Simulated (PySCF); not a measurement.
Isomers of C2H2O. All species are isolated molecules in the gas phase. Strings in code marks are SMILES.

The dipole moment from two functionals at the same geometries (B3LYP-D3(BJ)/def2-TZVP), both in PySCF: PBE-D3(BJ)/def2-TZVP and B3LYP-D3(BJ)/def2-TZVP. B3LYP has the VWN-RPA correlation part, as in Gaussian. 

```csv
species,PBE-D3(BJ)/def2-TZVP (D),B3LYP-D3(BJ)/def2-TZVP (D)
`O1C=C1`,2.30,2.45
`OC#C`,1.77,1.75
`C=C=O`,1.35,1.47
```

Over these rows, drawn at random from the members with no instability flagged (it was tested for open shells, ions and some series alone), PBE minus B3LYP-D3(BJ): mean -0.08 D, from -0.15 D to +0.03 D.
